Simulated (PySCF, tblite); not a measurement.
# C2HCl2F: metal-cation adducts

Wanted: metal-cation adducts for C2HCl2F (`FC=C(Cl)Cl`).

Computed with tblite 0.8.0 and PySCF 2.14.0 and routines of our own; the level stands in each step. Atoms count from 0.

### 1 The system as given

6 atoms, charge 0, multiplicity 1; geometry from: start built from the parent or by distance geometry.

### 2 Geometry optimisation with GFN2-xTB

What the job is given:

```
{"job": {"kind": "relax", "xc": "GFN2-xTB", "basis": "xTB"}, "charge": 0, "multiplicity": 1}
F      1.505900     0.949500     0.281800
C      0.734100    -0.128500    -0.018200
C     -0.567600     0.007400    -0.021500
Cl    -1.203600     1.629100     0.285800
Cl    -1.640300    -1.332600    -0.366900
H      1.177700    -1.121000    -0.204100
```

Command:

```
$ OMP_NUM_THREADS=1 python redox_run.py task.json out
```

This one command runs all jobs of the session in turn.

Output:

```text
step      E/eV     max force
  0    -505.58707    1.836
  1    -505.65073    1.608
  2    -505.70387    0.844
  3    -505.73909    0.561
  4    -505.74879    0.494
  5    -505.77289    0.238
  6    -505.77522    0.136
  7    -505.77684    0.131
  8    -505.77799    0.110
  9    -505.77886    0.096
 10    -505.77919    0.063
 11    -505.77934    0.048
 12    -505.77951    0.054
 13    -505.77978    0.078
 14    -505.78007    0.071
 15    -505.78024    0.035
 16    -505.78028    0.011
 17    -505.78029    0.009
```

Relaxation path:

```
step  energy from step 0 (eV)  largest force (eV/Å)
   0                   0.0000                1.8356
   1                  -0.0637                1.6079
   2                  -0.1168                0.8439
   3                  -0.1520                0.5610
   4                  -0.1617                0.4941
   5                  -0.1858                0.2380
   6                  -0.1882                0.1356
   7                  -0.1898                0.1306
   8                  -0.1909                0.1096
   9                  -0.1918                0.0960
  10                  -0.1921                0.0630
  11                  -0.1923                0.0481
  12                  -0.1924                0.0545
  13                  -0.1927                0.0781
  14                  -0.1930                0.0712
  15                  -0.1932                0.0353
  16                  -0.1932                0.0114
  17                  -0.1932                0.0089
```

Distances of close pairs at the start and the end, largest changes first:

```csv
bond,before (Å),after (Å),change (Å)
C2–Cl3,1.769,1.715,-0.054
C2–Cl4,1.751,1.714,-0.037
F0–C1,1.359,1.335,-0.024
C1–H5,1.103,1.079,-0.024
C1–C2,1.309,1.329,+0.020
```

The next job starts from the end point, and lists it.

### 3 Vibrational analysis with GFN2-xTB

What the job is given:

```
{"job": {"kind": "ir", "xc": "GFN2-xTB", "basis": "xTB"}, "charge": 0, "multiplicity": 1}
F      1.588439     0.858366     0.251749
C      0.736565    -0.137210    -0.004610
C     -0.578848     0.052947    -0.021540
Cl    -1.326833     1.567392     0.275126
Cl    -1.635580    -1.254584    -0.355226
H      1.222502    -1.082930    -0.188648
```

Output:

```text
mode    cm-1     km/mol
  1     165.0      5.94
  2     252.4      7.11
  3     254.9      3.05
  4     416.6      3.49
  5     431.1     14.21
  6     614.5      5.24
  7     739.3     11.44
  8     845.2     12.19
  9    1106.7    117.23
 10    1204.7     10.93
 11    1657.8     24.23
 12    3090.9     18.31
ZPE 64.474  H(298)-E 80.990  G(298)-E -14.082 kJ/mol  S 318.87 J/(mol K)
```

The strongest bands and the atoms that carry them (share of the mass-weighted mode):

| cm⁻¹ | km/mol | atoms |
| --- | --- | --- |
| 252 | 7.1 | C1 36 %, F0 28 %, C2 17 % |
| 431 | 14.2 | Cl4 49 %, F0 35 %, C1 13 % |
| 739 | 11.4 | H5 80 %, C1 19 % |
| 845 | 12.2 | C2 80 % |
| 1107 | 117.2 | C1 46 %, F0 38 % |
| 1205 | 10.9 | H5 85 % |
| 1658 | 24.2 | C1 52 %, C2 45 % |
| 3091 | 18.3 | H5 93 % |

### 4 Optimising the geometry at PBE0-D3(BJ)/def2-SVP

The job, as its differences from that of step 3:

```diff
@@ -1,2 +1,2 @@
-{"job": {"kind": "ir", "xc": "GFN2-xTB", "basis": "xTB"}, "charge": 0, "multiplicity": 1}
+{"job": {"xc": "PBE0", "basis": "def2-SVP", "d3": "d3bj", "grid": 1, "kind": "geom"}, "charge": 0, "multiplicity": 1}
 F      1.588439     0.858366     0.251749
```

Output:

```text
step   0  E = -1096.10526580  max force = 0.018906
step   1  E = -1096.10407949  max force = 0.015174
step   2  E = -1096.10556335  max force = 0.006661
step   3  E = -1096.10574486  max force = 0.002161
step   4  E = -1096.10572912  max force = 0.003520
step   5  E = -1096.10583858  max force = 0.001661
step   6  E = -1096.10584351  max force = 0.000855
step   7  E = -1096.10585839  max force = 0.000359
optimisation converged
```

It took 18 s on 1 thread of Arm Neoverse V1, shared host.

Step by step: (the energy doesn't fall at every step)

```csv
step,energy from step 0 (eV),largest force component (eV/Å)
0,0.0000,0.9722
1,0.0323,0.7803
2,-0.0081,0.3425
3,-0.0130,0.1111
4,-0.0126,0.1810
5,-0.0156,0.0854
6,-0.0157,0.0440
7,-0.0161,0.0185
```

Close pairs (by a distance rule), those that changed most:

```
  bond  before (Å)  after (Å)  change (Å)
 F0–C1       1.335      1.320      -0.015
 C1–H5       1.079      1.092      +0.013
 C1–C2       1.329      1.337      +0.008
C2–Cl4       1.714      1.718      +0.004
C2–Cl3       1.715      1.713      -0.002
```

The end geometry stands in the next job.

```csv
at the end point,value
point group (found at 0.08 Å tolerance),Cs
"rotational constants (GHz, main isotopes)","4.097, 2.436, 1.527"
dipole moment (D),1.15
```

### 5 Single point (C2HCl2F): wB97X-D3(BJ)/def2-TZVP

Geometry: PBE0-D3(BJ)/def2-SVP.

What the job is given:

```
{"job": {"kind": "sp", "xc": "wB97X", "basis": "def2-TZVP", "d3": "d3bj", "grid": 2}, "charge": 0, "multiplicity": 1}
F      1.526239     0.977714    -0.040928
C      0.741530    -0.082656    -0.078595
C     -0.586311     0.013218     0.042529
Cl    -1.373599     1.518241     0.262428
Cl    -1.576171    -1.390130    -0.017108
H      1.253544    -1.037015    -0.219120
```

Output:

```text
coarse grid: 7128 points
cycle   1  E = -1097.0787081718  dE =  8.770e-01  |g| = 6.391e-01  |ddm| = 2.138e+00
cycle   2  E = -1097.0661498575  dE =  1.256e-02  |g| = 7.580e-01  |ddm| = 7.977e-01
cycle   3  E = -1097.1707311361  dE = -1.046e-01  |g| = 6.033e-02  |ddm| = 4.154e-01
cycle   4  E = -1097.1714482608  dE = -7.171e-04  |g| = 3.059e-02  |ddm| = 6.589e-02
cycle   5  E = -1097.1716682753  dE = -2.200e-04  |g| = 6.477e-03  |ddm| = 3.463e-02
cycle   6  E = -1097.1716860848  dE = -1.781e-05  |g| = 1.674e-03  |ddm| = 9.817e-03
cycle   7  E = -1097.1716874805  dE = -1.396e-06  |g| = 7.209e-04  |ddm| = 3.506e-03
final grid: 62888 points
cycle   8  E = -1097.1637815605  dE = -4.158e-05  |g| = 7.030e-03  |ddm| = 2.364e-02
cycle   9  E = -1097.1637826801  dE = -1.120e-06  |g| = 4.834e-03  |ddm| = 6.018e-03
cycle  10  E = -1097.1637852043  dE = -2.524e-06  |g| = 1.265e-03  |ddm| = 3.009e-03
cycle  11  E = -1097.1637854410  dE = -2.366e-07  |g| = 8.145e-05  |ddm| = 7.534e-04
cycle  12  E = -1097.1637854425  dE = -1.505e-09  |g| = 4.859e-05  |ddm| = 1.386e-04
converged SCF energy = -1097.1637854425
```

It took 5.7 s on 1 thread of Arm Neoverse V1, shared host.

### 6 Optimising the geometry with GFN2-xTB

This step treats C2HCaCl2F (+2), `FC=C(Cl)Cl.[Ca+2]`.

What the job is given:

```
{"job": {"kind": "relax", "xc": "GFN2-xTB", "basis": "xTB"}, "charge": 2, "multiplicity": 1}
F      1.542500     0.971600    -0.046200
C      0.730800    -0.074000    -0.101600
C     -0.568900     0.005600     0.045700
Cl    -1.376100     1.532900     0.241800
Cl    -1.579400    -1.394000    -0.005800
H      1.242500    -1.038700    -0.227900
Ca    -1.072700     0.149300    -2.534000
```

Output:

```text
step      E/eV     max force
  0    -489.17978    2.284
  1    -489.26247    1.515
  2    -489.35964    1.287
  3    -489.64018    1.254
  4    -489.68408    0.746
  5    -489.72660    0.581
  6    -489.79011    0.847
  7    -489.83604    0.987
  8    -489.90313    0.808
  9    -489.95823    0.772
 10    -490.01138    0.521
 11    -490.03087    0.535
 12    -490.05148    0.499
 13    -490.06890    0.412
 14    -490.08484    0.452
 15    -490.10163    0.401
 16    -490.12570    0.595
 17    -490.14739    0.516
 18    -490.16421    0.496
 19    -490.17895    0.408
 20    -490.18766    0.300
 21    -490.19474    0.318
 22    -490.20452    0.406
 23    -490.21783    0.574
 24    -490.23498    0.591
 25    -490.25376    0.391
 26    -490.26838    0.351
 27    -490.27705    0.336
 28    -490.28761    0.349
 29    -490.29725    0.246
 30    -490.30173    0.165
 31    -490.30387    0.157
 32    -490.30622    0.185
 33    -490.30816    0.141
 34    -490.30981    0.085
 35    -490.31065    0.074
 36    -490.31111    0.054
 37    -490.31132    0.038
 38    -490.31143    0.032
 39    -490.31148    0.021
 40    -490.31152    0.015
 41    -490.31153    0.011
 42    -490.31154    0.008
```

Along the way: (not every step is listed)

```csv
step,energy from step 0 (eV),largest force (eV/Å)
0,0.0000,2.2843
1,-0.0827,1.5154
2,-0.1799,1.2872
3,-0.4604,1.2536
4,-0.5043,0.7457
5,-0.5468,0.5805
6,-0.6103,0.8474
7,-0.6563,0.9865
8,-0.7233,0.8084
10,-0.8316,0.5209
12,-0.8717,0.4993
14,-0.9051,0.4523
16,-0.9459,0.5945
18,-0.9844,0.4959
20,-1.0079,0.3003
22,-1.0247,0.4060
24,-1.0552,0.5914
26,-1.0886,0.3511
28,-1.1078,0.3486
30,-1.1220,0.1655
32,-1.1264,0.1848
34,-1.1300,0.0852
36,-1.1313,0.0537
37,-1.1315,0.0384
38,-1.1316,0.0321
39,-1.1317,0.0212
40,-1.1317,0.0149
41,-1.1318,0.0110
42,-1.1318,0.0083
```

Distances of close pairs at the start and the end, largest changes first:

```csv
bond,before (Å),after (Å),change (Å)
C1–Ca6,3.036,4.188,+1.152
Cl3–Ca6,3.116,2.569,-0.548
Cl4–Ca6,3.005,2.621,-0.384
C2–Ca6,2.632,2.953,+0.320
C1–C2,1.310,1.352,+0.041
F0–C1,1.325,1.290,-0.035
C2–Cl4,1.727,1.715,-0.012
C2–Cl3,1.739,1.734,-0.004
```

The end geometry stands in the next job.

### 7 Infrared spectrum with GFN2-xTB

What the job is given:

```
{"job": {"kind": "ir", "xc": "GFN2-xTB", "basis": "xTB"}, "charge": 2, "multiplicity": 1}
F      1.693194     0.897770     0.328120
C      0.967523    -0.152066     0.138992
C     -0.329908    -0.021898    -0.217528
Cl    -1.068553     1.530328    -0.447139
Cl    -1.395956    -1.330451    -0.519306
H      1.479219    -1.100517     0.355645
Ca    -2.426721     0.329491    -2.266681
```

Output:

```text
mode    cm-1     km/mol
  1      61.6      5.80
  2     135.8      4.07
  3     153.3      9.10
  4     199.3     11.21
  5     247.1      9.45
  6     302.4      4.03
  7     410.8     14.68
  8     422.2     26.23
  9     571.0      5.56
 10     807.2     29.82
 11     825.7      3.38
 12    1139.9     48.17
 13    1221.8     48.69
 14    1531.3    359.30
 15    2880.7    209.66
ZPE 65.259  H(298)-E 87.091  G(298)-E -21.459 kJ/mol  S 364.08 J/(mol K)
```

The strongest bands and the atoms that carry them (share of the mass-weighted mode):

| cm⁻¹ | km/mol | atoms |
| --- | --- | --- |
| 199 | 11.2 | Cl3 50 %, F0 19 %, Ca6 16 % |
| 411 | 14.7 | C2 53 %, Cl4 14 %, C1 13 % |
| 422 | 26.2 | Cl4 40 %, F0 27 %, C2 14 %, C1 13 % |
| 807 | 29.8 | H5 72 %, C1 26 % |
| 1140 | 48.2 | H5 90 % |
| 1222 | 48.7 | C1 44 %, F0 35 %, C2 18 % |
| 1531 | 359.3 | C1 57 %, C2 38 % |
| 2881 | 209.7 | H5 92 % |

### 8 Geometry optimisation at PBE0-D3(BJ)/def2-SVP

This step treats C₂HCaCl₂F (+2), `FC=C(Cl)Cl.[Ca+2]`.

The job, as its differences from that of step 7:

```diff
@@ -1,2 +1,2 @@
-{"job": {"kind": "ir", "xc": "GFN2-xTB", "basis": "xTB"}, "charge": 2, "multiplicity": 1}
+{"job": {"xc": "PBE0", "basis": "def2-SVP", "d3": "d3bj", "grid": 1, "kind": "geom"}, "charge": 2, "multiplicity": 1}
 F      1.693194     0.897770     0.328120
```

Output:

```text
step   0  E = -1772.82951515  max force = 0.021025
step   1  E = -1772.83321791  max force = 0.007931
step   2  E = -1772.83453982  max force = 0.004840
step   3  E = -1772.83135398  max force = 0.015582
step   4  E = -1772.83374245  max force = 0.009605
step   5  E = -1772.83485787  max force = 0.001781
step   6  E = -1772.83518307  max force = 0.001463
step   7  E = -1772.83569490  max force = 0.001511
step   8  E = -1772.83601555  max force = 0.002958
step   9  E = -1772.83607376  max force = 0.003152
step  10  E = -1772.83618352  max force = 0.003156
step  11  E = -1772.83589749  max force = 0.006975
step  12  E = -1772.83609343  max force = 0.002453
step  13  E = -1772.83618114  max force = 0.002325
step  14  E = -1772.83619166  max force = 0.001806
step  15  E = -1772.83619413  max force = 0.000549
step  16  E = -1772.83619554  max force = 0.000322
optimisation converged
```

It took 83 s on 1 thread of Arm Neoverse V1, shared host.

Relaxation path: (the energy doesn't fall at every step)

| step | energy from step 0 (eV) | largest force component (eV/Å) |
| --- | --- | --- |
| 0 | 0.0000 | 1.0811 |
| 1 | -0.1008 | 0.4078 |
| 2 | -0.1367 | 0.2489 |
| 3 | -0.0500 | 0.8013 |
| 4 | -0.1150 | 0.4939 |
| 5 | -0.1454 | 0.0916 |
| 6 | -0.1542 | 0.0752 |
| 7 | -0.1682 | 0.0777 |
| 8 | -0.1769 | 0.1521 |
| 9 | -0.1785 | 0.1621 |
| 10 | -0.1815 | 0.1623 |
| 11 | -0.1737 | 0.3587 |
| 12 | -0.1790 | 0.1261 |
| 13 | -0.1814 | 0.1196 |
| 14 | -0.1817 | 0.0929 |
| 15 | -0.1817 | 0.0282 |
| 16 | -0.1818 | 0.0166 |

Distances of close pairs at the start and the end, largest changes first:

```csv
bond,before (Å),after (Å),change (Å)
C2–Ca6,2.953,3.264,+0.311
Cl3–Ca6,2.569,2.725,+0.156
Cl4–Ca6,2.621,2.766,+0.145
C2–Cl4,1.715,1.741,+0.027
C2–Cl3,1.734,1.748,+0.014
C1–C2,1.352,1.341,-0.011
F0–C1,1.290,1.286,-0.004
C1–H5,1.099,1.098,-0.001
```

The end geometry stands in the next job.

| at the end point | value |
| --- | --- |
| rotational constants (GHz, main isotopes) | 3.121, 1.075, 0.800 |

### 9 Single point (C₂HCaCl₂F (+2)): wB97X-D3(BJ)/def2-TZVP

Geometry: PBE0-D3(BJ)/def2-SVP.

What the job is given:

```
{"job": {"kind": "sp", "xc": "wB97X", "basis": "def2-TZVP", "d3": "d3bj", "grid": 2}, "charge": 2, "multiplicity": 1}
F      1.543018     0.990656     0.733661
C      0.942376    -0.082740     0.356984
C     -0.162312    -0.022176    -0.401033
Cl    -0.845036     1.501285    -0.919138
Cl    -1.029683    -1.426219    -0.956515
H      1.377166    -1.035840     0.685765
Ca    -2.915526     0.216492    -2.138293
```

Output:

```text
coarse grid: 9552 points
cycle   1  E = -1774.0238381644  dE =  1.793e+00  |g| = 7.169e-01  |ddm| = 2.787e+00
cycle   2  E = -1774.0301610976  dE = -6.323e-03  |g| = 8.569e-01  |ddm| = 1.038e+00
cycle   3  E = -1774.1643718595  dE = -1.342e-01  |g| = 9.419e-02  |ddm| = 5.108e-01
cycle   4  E = -1774.1664965589  dE = -2.125e-03  |g| = 3.483e-02  |ddm| = 1.039e-01
cycle   5  E = -1774.1668874976  dE = -3.909e-04  |g| = 1.097e-02  |ddm| = 4.854e-02
cycle   6  E = -1774.1669315239  dE = -4.403e-05  |g| = 4.115e-03  |ddm| = 1.411e-02
cycle   7  E = -1774.1669390254  dE = -7.502e-06  |g| = 1.584e-03  |ddm| = 8.400e-03
final grid: 75960 points
cycle   8  E = -1774.1546318859  dE = -4.523e-05  |g| = 8.150e-03  |ddm| = 2.731e-02
cycle   9  E = -1774.1546331828  dE = -1.297e-06  |g| = 6.399e-03  |ddm| = 7.546e-03
cycle  10  E = -1774.1546379055  dE = -4.723e-06  |g| = 1.285e-03  |ddm| = 3.314e-03
cycle  11  E = -1774.1546381263  dE = -2.207e-07  |g| = 1.327e-04  |ddm| = 7.498e-04
cycle  12  E = -1774.1546381323  dE = -5.992e-09  |g| = 9.770e-05  |ddm| = 2.629e-04
converged SCF energy = -1774.1546381323
```

Wall time 11 s (1 thread of Arm Neoverse V1, shared host).

### 10 Single point (Ca (+2)): wB97X-D3(BJ)/def2-TZVP

Geometry: atom.

What the job is given:

```
{"job": {"kind": "sp", "xc": "wB97X", "basis": "def2-TZVP", "d3": "d3bj", "grid": 2}, "charge": 2, "multiplicity": 1}
Ca     0.000000     0.000000     0.000000
```

Output:

```text
coarse grid: 2424 points
cycle   1  E = -676.8925155243  dE =  6.170e-01  |g| = 1.015e-01  |ddm| = 1.834e+00
cycle   2  E = -676.8949340013  dE = -2.418e-03  |g| = 3.007e-02  |ddm| = 1.222e-01
cycle   3  E = -676.8950606544  dE = -1.267e-04  |g| = 2.174e-03  |ddm| = 3.428e-02
cycle   4  E = -676.8950622080  dE = -1.554e-06  |g| = 9.462e-05  |ddm| = 3.468e-03
final grid: 13080 points
cycle   5  E = -676.8918491585  dE = -1.886e-07  |g| = 1.385e-04  |ddm| = 8.528e-04
cycle   6  E = -676.8918491608  dE = -2.329e-09  |g| = 3.339e-05  |ddm| = 1.790e-04
converged SCF energy = -676.8918491608
```

Wall time 0.14 s (1 thread of Arm Neoverse V1, shared host).

(Part 1 of 4 ends here.)
